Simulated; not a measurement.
Input file for the program: R-CCSD(T)/aug-cc-pV(D+d)Z on H2S (SMILES S) with ghost functions. Files ending in .json are basis or fitting sets from the Basis Set Exchange.

Input:
```yaml
crystal:
  periodic: [false, false, false]
  atoms:
    - {symbol: S, position_ang: [-0.53155275, -0.17018157, -0.04665556]}
    - {symbol: H, position_ang: [0.13573610, 0.98160321, -0.22418310]}
    - {symbol: H, position_ang: [0.51172388, -0.91038140, -0.45542563]}
basis:
  gaussian:
    orbitals: aug-cc-pV_D+d_Z.json
    ghost_atoms:
      - {symbol: S, position_ang: [1.08795639, -0.44540950, 3.65563789]}
      - {symbol: H, position_ang: [0.43414426, -0.35368853, 2.48101212]}
      - {symbol: H, position_ang: [0.00741564, -0.92323511, 4.29278948]}
magnetization: {spin_polarized: false}
correlation: {method: ccsd_t, electrons: outside_noble_gas}
scf: {lower_state_search: off}
```

Q: Predict the final total energy.

A: -398.8889 hartree (reference determinant -398.7026, T1 diagnostic 0.010).
